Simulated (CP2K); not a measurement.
# PBE/cc-pVTZ run of N2H4 (hydrazine)

Aim: the energy change on altering one bond length of N2H4 (hydrazine) at PBE/cc-pVTZ, from 2 runs. 

The calculation is run with CP2K 2026.2.

2 further runs of the same task are left out: 2 set aside as unsound or not needed.

**1. The molecule**

N2H4: 6 atoms, total charge 0, spin state singlet. As SMILES, `NN`. The coordinates come from a PBE0-D4/def2-TZVP relaxation. This is one conformer, not always the lowest.

Bond lengths: N1–N2 1.415 Å, N1–H3 1.014 Å, N1–H4 1.011 Å, N2–H5 1.014 Å, N2–H6 1.011 Å. Angles: N1–N2–H5 112.7°, N1–N2–H6 108.2°, N2–N1–H3 112.7°, N2–N1–H4 108.2°, H5–N2–H6 108.3°, H3–N1–H4 108.3°.

**2. The energy at PBE/cc-pVTZ**

Contents of calc.inp:

```
&GLOBAL
   PROJECT_NAME calc
   RUN_TYPE ENERGY
   PRINT_LEVEL MEDIUM
&END GLOBAL

&FORCE_EVAL
   METHOD Quickstep
   &DFT
      BASIS_SET_FILE_NAME ./cc_pvtz.basis
      POTENTIAL_FILE_NAME POTENTIAL
      &QS
         METHOD GAPW
         EPS_DEFAULT 1.0E-10
      &END QS
      &MGRID
         CUTOFF 280
         REL_CUTOFF 50
         NGRIDS 4
      &END MGRID
      &POISSON
         PERIODIC NONE
         POISSON_SOLVER MULTIPOLE
      &END POISSON
      &SCF
         SCF_GUESS ATOMIC
         EPS_SCF 1.0E-07
         MAX_SCF 80
         ADDED_MOS 10
         &DIAGONALIZATION
            ALGORITHM STANDARD
         &END DIAGONALIZATION
         &MIXING
            METHOD DIRECT_P_MIXING
            ALPHA 0.4
         &END MIXING
      &END SCF
      &XC
         &XC_FUNCTIONAL
            &GGA_X_PBE
            &END GGA_X_PBE
            &GGA_C_PBE
            &END GGA_C_PBE
         &END XC_FUNCTIONAL
      &END XC
      &PRINT
         &MOMENTS
            PERIODIC F
            REFERENCE COM
            MAX_MOMENT 1
         &END MOMENTS
         &MO ON
            ENERGIES T
            OCCUPATION_NUMBERS T
            NDIGITS 6
            &EACH
               QS_SCF 0
            &END EACH
            ADD_LAST NUMERIC
         &END MO
         &LOWDIN ON
         &END LOWDIN
         &HIRSHFELD OFF
         &END HIRSHFELD
      &END PRINT
   &END DFT
   &SUBSYS
      &CELL
         ABC 8.5 9.5 8.6
         PERIODIC NONE
      &END CELL
      &COORD
         N      4.429350     4.172050     4.387200
         N      5.011750     5.457550     4.281200
         H      3.488250     4.136150     4.010800
         H      5.003150     3.521550     3.868600
         H      4.668350     5.978450     3.481600
         H      4.785950     5.976650     5.118400
      &END COORD
      &KIND N
         BASIS_SET cc-pVTZ
         POTENTIAL ALL
         LEBEDEV_GRID 194
         RADIAL_GRID 100
      &END KIND
      &KIND H
         BASIS_SET cc-pVTZ
         POTENTIAL ALL
         LEBEDEV_GRID 194
         RADIAL_GRID 100
      &END KIND
   &END SUBSYS
&END FORCE_EVAL
```

Run with:

```bash
$ OMP_NUM_THREADS=1 cp2k.psmp -i calc.inp -o calc.out
```

The program printed:

```text
CP2K| version string:                                       CP2K version 2026.2
[...]
 GLOBAL| Method name                                                        CP2K
[...]
 GLOBAL| Run type                                                         ENERGY
[...]
 DFT| Spin restricted Kohn-Sham (RKS) calculation                            RKS
 DFT| Multiplicity                                                             1
[...]
 DFT| Charge                                                                   0
[...]
 FUNCTIONAL| GGA_X_PBE:
[...]
 FUNCTIONAL| GGA_C_PBE:
[...]
 QS| Method:                                                                GAPW
[...]
 QS| Density cutoff [a.u.]:                                                140.0
[...]
 QS| Relative density cutoff [a.u.]:                                        25.0
[...]
                             - Atoms:                                          6
[...]
                             - Spherical basis functions:                    116
[...]
 Number of electrons:                                                         18
[...]
     1 P_Mix/Diag. 0.40E+00    0.8     1.17192599      -112.0141044431 -1.12E+02
[...]
    14 DIIS/Diag.  0.76E-07    0.8     0.00000010      -111.7756835631 -4.26E-14
  *** SCF run converged in    14 steps ***
[...]
  Overlap energy of the core charge distribution:               0.00000077628358
  Self energy of the core charge distribution:               -101.24104932184676
  Core Hamiltonian energy:                                    -12.45494032830051
  Hartree energy:                                              33.98857721235913
  Exchange-correlation energy:                                 -6.43622982465886
[...]
                     Mulliken Population Analysis
 #  Atom  Element  Kind  Atomic population                           Net charge
       1     N        1          7.277139                             -0.277139
       2     N        1          7.277103                             -0.277103
       3     H        2          0.870216                              0.129784
       4     H        2          0.852420                              0.147580
       5     H        2          0.870903                              0.129097
       6     H        2          0.852218                              0.147782
 # Total charge                             18.000000                 -0.000000
[...]
  Dipole moment [Debye]
    X= -0.1308855E+01 Y=  0.4923864E+00 Z= -0.1195951E+01  Total=      1.8400663
 ENERGY| Total FORCE_EVAL ( QS ) energy [hartree]           -111.775683563099818
[...]
```

It took 12 s on 1 thread of Arm Neoverse V1, shared host; peak memory 0.43 GiB.

**3. The distorted shape**

Contents of qs.inp:

```
&GLOBAL
   PROJECT qs
   RUN_TYPE ENERGY
   PRINT_LEVEL MEDIUM
&END GLOBAL
&FORCE_EVAL
   METHOD QUICKSTEP
   &DFT
      BASIS_SET_FILE_NAME ./cc_pvtz.basis
      POTENTIAL_FILE_NAME POTENTIAL
      CHARGE 0
      MULTIPLICITY 1
      &QS
         METHOD GAPW
         EPS_DEFAULT 1.0E-10
      &END QS
      &MGRID
         CUTOFF 280
         REL_CUTOFF 50
         NGRIDS 4
      &END MGRID
      &POISSON
         PERIODIC NONE
         POISSON_SOLVER MULTIPOLE
      &END POISSON
      &SCF
         SCF_GUESS ATOMIC
         EPS_SCF 1.0E-07
         MAX_SCF 80
         ADDED_MOS 10
         &DIAGONALIZATION
            ALGORITHM STANDARD
         &END DIAGONALIZATION
         &MIXING
            METHOD DIRECT_P_MIXING
            ALPHA 0.4
         &END MIXING
      &END SCF
      &XC
         &XC_FUNCTIONAL
            &GGA_X_PBE
            &END GGA_X_PBE
            &GGA_C_PBE
            &END GGA_C_PBE
         &END XC_FUNCTIONAL
      &END XC
      &PRINT
         &MOMENTS
            PERIODIC F
            REFERENCE COM
            MAX_MOMENT 1
         &END MOMENTS
         &MO ON
            ENERGIES T
            OCCUPATION_NUMBERS T
            NDIGITS 6
            &EACH
               QS_SCF 0
            &END EACH
            ADD_LAST NUMERIC
         &END MO
         &LOWDIN ON
         &END LOWDIN
         &HIRSHFELD OFF
         &END HIRSHFELD
         &MO_MOLDEN ON
            NDIGITS 8
         &END MO_MOLDEN
      &END PRINT
   &END DFT
   &SUBSYS
      &CELL
         ABC [angstrom] 8.7 9.7 8.6
         PERIODIC NONE
      &END CELL
      &COORD
         UNIT bohr
         N     -0.5805995    -0.9572408     0.6642009
         N      0.5199770     1.4720022     0.4638900
         H     -2.3590207    -1.0250819    -0.0470920
         H      0.8290229    -2.5552877    -0.6098146
         H     -0.1289549     2.4563605    -1.0471350
         H      0.0932769     2.4529590     2.0459687
      &END COORD
      &TOPOLOGY
         &CENTER_COORDINATES
         &END CENTER_COORDINATES
      &END TOPOLOGY
      &KIND N
         BASIS_SET cc-pVTZ
         POTENTIAL ALL
         LEBEDEV_GRID 194
         RADIAL_GRID 100
      &END KIND
      &KIND H
         BASIS_SET cc-pVTZ
         POTENTIAL ALL
         LEBEDEV_GRID 194
         RADIAL_GRID 100
      &END KIND
   &END SUBSYS
&END FORCE_EVAL
```

Run with:

```bash
$ OMP_NUM_THREADS=1 cp2k.psmp qs.inp > qs.out
```

The program printed:

```text
CP2K| version string:                                       CP2K version 2026.2
[...]
 GLOBAL| Method name                                                        CP2K
[...]
 GLOBAL| Run type                                                         ENERGY
[...]
 DFT| Spin restricted Kohn-Sham (RKS) calculation                            RKS
 DFT| Multiplicity                                                             1
[...]
 DFT| Charge                                                                   0
[...]
 FUNCTIONAL| GGA_X_PBE:
[...]
 FUNCTIONAL| GGA_C_PBE:
[...]
 QS| Method:                                                                GAPW
[...]
 QS| Density cutoff [a.u.]:                                                140.0
[...]
 QS| Relative density cutoff [a.u.]:                                        25.0
[...]
                             - Atoms:                                          6
[...]
                             - Spherical basis functions:                    116
[...]
 Number of electrons:                                                         18
[...]
     1 P_Mix/Diag. 0.40E+00    0.8     1.14519274      -111.9132468850 -1.12E+02
[...]
    16 DIIS/Diag.  0.17E-07    0.8     9.1772E-09      -111.7394071987 -1.71E-13
  *** SCF run converged in    16 steps ***
[...]
  Overlap energy of the core charge distribution:               0.00000057163830
  Self energy of the core charge distribution:               -101.24104932184676
  Core Hamiltonian energy:                                    -12.73284516494138
  Hartree energy:                                              34.26753205142170
  Exchange-correlation energy:                                 -6.35263959829430
[...]
                     Mulliken Population Analysis
 #  Atom  Element  Kind  Atomic population                           Net charge
       1     N        1          7.300313                             -0.300313
       2     N        1          7.254019                             -0.254019
       3     H        2          0.861345                              0.138655
       4     H        2          0.862084                              0.137916
       5     H        2          0.870916                              0.129084
       6     H        2          0.851324                              0.148676
 # Total charge                             18.000000                  0.000000
[...]
  Dipole moment [Debye]
    X= -0.1317055E+01 Y=  0.7087369E+00 Z= -0.1128054E+01  Total=      1.8733523
 ENERGY| Total FORCE_EVAL ( QS ) energy [hartree]           -111.739407198744971
[...]
```

Wall time 14 s (1 thread of Arm Neoverse V1, shared host); peak memory 0.45 GiB.

**4. Summary of results**

Level: PBE/cc-pVTZ.

```
                                                         quantity          value
                                        first shape: total energy  -111.77568 Eh
                                       first shape: dipole moment         1.84 D
                                         first shape: HOMO energy       -5.41 eV
                                         first shape: LUMO energy        0.41 eV
                                       first shape: HOMO–LUMO gap        5.82 eV
                                    distorted shape: total energy  -111.73941 Eh
                                   distorted shape: dipole moment         1.87 D
                                     distorted shape: HOMO energy       -5.40 eV
                                     distorted shape: LUMO energy       -0.47 eV
                                   distorted shape: HOMO–LUMO gap        4.94 eV
energy change with the N1–H4 bond stretched from 1.011 to 1.314 Å       0.987 eV
```

In words: With the N1–H4 bond stretched from 1.011 to 1.314 Å the energy rises by 0.99 eV (22.8 kcal/mol). The first shape isn't relaxed at this level, so the change isn't measured from a minimum.
